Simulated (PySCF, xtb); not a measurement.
Bonds broken one at a time in the series allenyl-X. All species are isolated molecules in the gas phase. One relaxed conformer stands for each flexible species; it need not be the lowest. Strings in code marks are SMILES.

Quantity: homolytic bond dissociation enthalpy at 298 K (no spin–orbit term), in kcal/mol. Thermal and zero-point terms are GFN2-xTB rigid-rotor harmonic values (xtb).

Level 1: ωB97X-D3(BJ)/def2-TZVP // B3LYP-D3(BJ)/def2-TZVP (PySCF)
Level 2: B3LYP/6-31G* // B3LYP-D3(BJ)/def2-TZVP (PySCF)
Level 3: M06-2X/6-31G* // B3LYP-D3(BJ)/def2-TZVP (PySCF)
Level 4: PBE/6-31G* // B3LYP-D3(BJ)/def2-TZVP (PySCF)

```json
[
 {"species": "O–C bond of `C=C=COC`, giving `C=C=C[O]` and `[CH3]`", "level 1": "61.9", "level 2": "59.0", "level 3": "68.8", "level 4": "63.1"},
 {"species": "C–Si bond of `C=C=C[SiH3]`, giving `[CH]=C=C` and `[SiH3]`", "level 1": "83.1", "level 2": "75.4", "level 3": "80.8", "level 4": "77.9"},
 {"species": "C–O bond of `C=C=CCO`, giving `[CH2]C=C=C` and `[OH]`", "level 1": "80.6", "level 2": "77.5", "level 3": "86.2", "level 4": "84.2"},
 {"species": "C–C bond of `C=C=CCC`, giving `[CH2]C` and `[CH]=C=C`", "level 1": "80.0", "level 2": "76.1", "level 3": "84.4", "level 4": "81.4"},
 {"species": "C–C bond of `C#CC=C=C`, giving `[CH]=C=C` and `[C]#C`", "level 1": "120.1", "level 2": "118.2", "level 3": "120.3", "level 4": "123.1"},
 {"species": "C–Br bond of `C=C=CBr`, giving `[Br]` and `[CH]=C=C`", "level 1": "62.2", "level 2": "58.8", "level 3": "59.6", "level 4": "66.8"},
 {"species": "C–C bond of `C=C=CC#N`, giving `[CH]=C=C` and `[C]#N`", "level 1": "117.2", "level 2": "113.1", "level 3": "118.8", "level 4": "115.0"},
 {"species": "C–C bond of `C=C=CC`, giving `[CH3]` and `[CH]=C=C`", "level 1": "82.1", "level 2": "79.5", "level 3": "86.5", "level 4": "85.1"}
]
```
